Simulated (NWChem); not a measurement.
pyridine (C₅H₅N); SMILES c1ccncc1

Program: NWChem. Pople sets run with spherical d functions. Coordinates come from a PBE0/def2-SVP optimisation. Computed dipoles belong to the equilibrium geometry; the measured one is vibrationally averaged.

Measured dipole moment: 2.19 D (NIST CCCBDB, as tabulated in the package chemicals).

```csv
level,dipole moment (D),computed − measured
B3LYP/STO-3G,1.99,-0.20
B3LYP/3-21G,2.23,+0.04
B3LYP/6-31G*,2.16,-0.03
B3LYP/6-31+G*,2.36,+0.17
B3LYP/def2-SVP,2.13,-0.06
B3LYP/def2-SVPD,2.25,+0.06
B3LYP/def2-TZVP,2.22,+0.03
```
